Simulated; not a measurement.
A nudged elastic band was laid between two geometries of FH + H4Si (7 atoms, charge 0, multiplicity 1).

Method: RKS CAM-B3LYP-D4/def2-SVP.

```
movable images  : 5
climbing image  : yes
spring          : 5.0 eV/Å²
optimiser       : quadratic models (default)
start path      : through a guess of the saddle point
force threshold : 0.03 eV/Å
iteration limit : 60
end points      : relaxed
```

Initial state:

```xyz
7
Properties=species:S:1:pos:R:3
Si 0.273 0.000 -0.110
H 0.271 0.000 1.383
H 1.692 0.000 -0.558
H -0.403 1.223 -0.608
H -0.403 -1.223 -0.608
F -2.417 0.000 1.234
H -1.780 0.000 1.907
```

Final state:

```xyz
7
Properties=species:S:1:pos:R:3
Si -0.230 0.000 -0.746
H -0.608 0.000 3.464
H 1.122 0.000 -0.134
H -0.431 1.219 -1.567
H -0.431 -1.219 -1.567
F -1.331 0.000 0.450
H -0.856 0.000 2.741
```

**Question.** What changes between the two ends?

**Answer.** Bonds broken: Si1–H2, F6–H7. Bonds formed: Si1–F6, H2–H7. FH + H4Si becomes FH3Si + H2.

**Question.** What energy profile does the band end with?

**Answer.** The run converged. The highest image is number 2 of 0 to 6, 1.38 eV above the first end and 2.37 eV above the last; the last end lies 0.99 eV below the first. Neighbouring images differ by up to 1.4 eV, so the band resolves the path poorly. A vibrational analysis at the climbing image gives 2 clearly imaginary modes (1210i, 116i cm⁻¹): a point of higher order, so a lower path passes nearby. The orbitals stay closed-shell, which can raise the energy where a bond breaks towards radicals; this wasn't checked here.

| image | path coordinate (Å) | energy (eV) | Si1–H2 (Å) | F6–H7 (Å) | Si1–F6 (Å) |
| --- | --- | --- | --- | --- | --- |
| 0 | 0.00 | 0.00 | 1.49 | 0.93 | 3.01 |
| 1 | 0.74 | 0.24 | 1.52 | 0.94 | 2.52 |
| 2 | 1.48 | 1.38 | 1.73 | 1.20 | 1.92 |
| 3 | 2.27 | -0.03 | 2.28 | 1.72 | 1.66 |
| 4 | 3.06 | -0.83 | 2.94 | 2.07 | 1.63 |
| 5 | 3.85 | -0.98 | 3.71 | 2.31 | 1.63 |
| 6 | 4.64 | -0.99 | 4.23 | 2.34 | 1.63 |

**Question.** What is the geometry of the highest image?

**Answer.** 
```xyz
7
Properties=species:S:1:pos:R:3
Si -0.198 0.000 -0.046
H 0.053 0.000 1.664
H 1.302 0.000 -0.075
H -0.563 1.271 -0.711
H -0.563 -1.271 -0.711
F -1.874 0.000 0.893
H -0.924 0.000 1.627
```

Run time: 83 s on 1 thread of Arm Neoverse V1, on a shared host, peak memory 0.12 GiB.
